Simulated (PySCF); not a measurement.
Species: CH₂FO₃S (charge -1).
Z-matrix (Å and degrees, GFN2-xTB geometry), rows numbered from 1:
```
O 
S   1  1.4549
O   2  1.4550  1  115.00
O   2  1.4616  1  114.30  3   135.13
C   2  1.8605  1  105.48  3  -115.71
F   5  1.3688  2  112.48  1    61.21
H   5  1.0886  2  107.74  1   -58.29
H   5  1.0886  2  107.66  1  -179.34
```

The geometry is computed with GFN2-xTB (gas phase).

Take the most abundant isotopes and a rigid rotor. 

(1) What are A, B and C (MHz)?

(2) Classify the top.

(3) Is it planar, by Δ = Ic − Ia − Ib?

(4) Estimate the classical rotational partition function at 25 K, 200 K and 298.15 K.

Answers

(1) Ia = 103.48, Ib = 208.56, Ic = 212.42 u·Å²; 505379 MHz·u·Å²/I gives A = 4884, B = 2423, C = 2379 MHz.

(2) A near-prolate asymmetric top. Ray's parameter κ = (2B − A − C)/(A − C) = -0.965; −1 is the prolate and +1 the oblate limit.

(3) Not planar: Δ = Ic − Ia − Ib = -99.62 u·Å². For a rigid frame Δ = −2 Σ m c², so Σ m c² = 49.81 u·Å² lies off the ab plane: 1.64 from hydrogen and 48.17 from heavier atoms. The atom farthest from that plane is 1.23 Å away.

(4) Point group Cs, symmetry number σ = 1; q = (√π/σ)·√((kT/h)³/(ABC)), k/h = 20836.6 MHz/K: 3970 at 25 K, 89900 at 200 K, 164000 at 298.15 K.

Whether it is a minimum is left open (no frequencies). These are rigid-rotor constants of the computed structure; measured ground-state constants (B0) also hold zero-point vibration.

Timing: the PBE0/pcSseg-1 NMR shielding run behind this (8 atoms in its input) took 15 s on one thread (processor not recorded).
